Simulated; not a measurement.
## A barrier at the coupled-cluster level

Start structure (Si$_{2}$H$_{5}$, doublet), relaxed at PBE0-D4/def2-TZVP:

```
atom    x (Å)    y (Å)    z (Å)
  H1   1.1094  -0.0478   1.6039
 Si2   0.7238  -0.5807   0.2671
 Si3  -1.0319   0.5985  -0.6974
  H4   1.9067  -0.5064  -0.6305
  H5   0.3229  -2.0037   0.4241
  H6  -2.3135   0.5235   0.0560
  H7  -0.7174   2.0164  -1.0232
```

The step: Si₂H₅ ([SiH2][SiH3]) → Si₂H₅ ([SiH2][SiH3]); bonds formed: H1–Si3; bonds broken: H1–Si2. Computed with an electronic-structure code (basis: def2-TZVPP and def2-QZVPP); correlated methods freeze the cores; orbitals are unrestricted. Extrapolation: Hartree–Fock as exp(−7.88 √X), correlation as X^−2.97. Energies below are by CCSD(T) at an estimated basis limit (MP2 extrapolated from triple and quadruple zeta, plus CCSD(T) − MP2 in triple zeta).

Q: What are the electronic barrier and the energy of the step, from the start structure to the end structure? (To be estimated.)

A: The calculation gives: Barrier 30.68 kcal/mol; step energy 0.00 kcal/mol (both ends alike: a degenerate step); reverse barrier, their difference, 30.68 kcal/mol. Barrier and step energy count from the start structure, the reverse barrier from the end structure.

The saddle point: One imaginary mode of 261i cm⁻¹.
```json
{"pair": "H1–Si3", "start (Å)": "3.21", "saddle (Å)": "1.69", "end (Å)": "1.49"}
{"pair": "H1–Si2", "start (Å)": "1.49", "saddle (Å)": "1.70", "end (Å)": "3.21"}
```

Zero-point energy (harmonic, PBE0-D4): ZPE is 24.69 kcal/mol at the start and 23.29 kcal/mol at the saddle, so the barrier goes from 30.68 to 29.28 kcal/mol.

First-order rate constant out of the start structure at 898 K by transition-state theory, with harmonic vibrational free energies alone and no tunnelling: ΔA‡ = 30.33 kcal/mol, so k = (kB T/h) exp(−ΔA‡/kB T) ≈ 10^6 s⁻¹ (an order of magnitude at best: rotation, the number of equivalent paths and anharmonicity are left out).

T1 diagnostic: at most 0.028. ⟨S²⟩ of the unrestricted Hartree–Fock references: 0.76 to 0.87 (a pure state has 0.75). The unrestricted reference is spin-contaminated, which hurts MP2 most.

Labels in which every atom is bracketed show which atoms are joined, not bond orders.

For scale, one of the runs: CCSD(T)/def2-TZVPP, 154 basis functions, launched by `dft run in.yaml --threads 2 --pin off --events-out ev --progress --plain --max-ram 4352MiB`. The run took 38 s on 2 CPU threads of an Arm Neoverse V1 (shared host), with 2.1 GiB of host memory at its peak.
